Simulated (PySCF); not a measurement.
Compound: C₅H₁₁S (charge +1).
Numbering: `[CH3:1][S:2][CH2:3][C+:4]([CH3:5])[CH3:6]` (hydrogens: H7, H8, H9 on C1; H10, H11 on C3; H12, H13, H14 on C5; H15, H16, H17 on C6)

Cartesian coordinates in Å at the GFN2-xTB, normal-mode sample at 300 K level; atoms count from 1:
```xyz
17
C5H11S angstrom
C      2.1989   -0.5273   -0.2024
S      1.7544    0.8150    0.9669
C      0.1164    1.2371    0.4453
C     -0.8224    0.1899    0.1377
C     -1.7614    0.4401   -0.9437
C     -0.5963   -1.1797    0.6457
H      3.3162   -0.5024   -0.2091
H      2.0149   -1.5776    0.0409
H      1.7914   -0.2801   -1.2834
H      0.1926    1.9793   -0.3524
H     -0.2603    1.8138    1.2750
H     -1.8203    1.5198   -1.2945
H     -1.5971   -0.2860   -1.8013
H     -2.8508    0.3337   -0.6946
H      0.0167   -1.8741    0.0622
H     -0.1058   -1.1264    1.6323
H     -1.6219   -1.6660    0.6039
```

The calculation used TDDFT CAM-B3LYP/def2-SVPD, vertical, gas phase, core orbitals frozen in the response in PySCF 2.14.0, density-fitted response routines. This is a thermally displaced structure (GFN2-xTB, normal-mode sample at 300 K), isolated ion.

Ground-to-excited transition dipoles (e·a0, same axes as the geometry; the sign carries no meaning), for the states with f of 0.002 or more among the lowest 5:

| state | E (hartree) | μx | μy | μz |
| --- | --- | --- | --- | --- |
| S1 | 0.0862 | -0.887 | -0.245 | -0.210 |
| S2 | 0.1597 | 0.322 | 0.076 | 0.127 |
| S3 | 0.1971 | -0.433 | -0.161 | -0.065 |
| S4 | 0.2150 | 0.186 | -0.128 | 0.083 |
| S5 | 0.2161 | 0.003 | 0.278 | -0.110 |

(1) Work out the oscillator strengths.

(2) What angle do the transition dipoles of S1 and S5 make?

(3) What peak molar absorption coefficient would the strongest computed level give as a lone Gaussian band 0.5 eV wide at half height?

Answers

(1) f = (2/3) ΔE |μ|² with ΔE in hartree (27.2114 eV).

```tsv
state	|μ|² (au)	|μ| (D)	f
S1	0.890	2.40	0.051
S2	0.126	0.90	0.013
S3	0.217	1.18	0.029
S4	0.058	0.61	0.008
S5	0.089	0.76	0.013
```

(2) |cos θ| = |μa·μb| / (|μa| |μb|) = 0.17, so θ ≈ 80° (taken between 0 and 90°, since the signs are arbitrary).

(3) ε(max) = 2.175×10⁸ f / FWHM, with the width in cm⁻¹. S1: 2.175×10⁸ × 0.0512 / 4033 ≈ 2800 L mol⁻¹ cm⁻¹.

The TDDFT CAM-B3LYP/def2-SVPD run behind this (17 atoms in its input) took 29 s of wall time on one thread of Arm Neoverse V2, with a peak memory of 0.96 GiB. The host was shared with other jobs, which can slow a run.
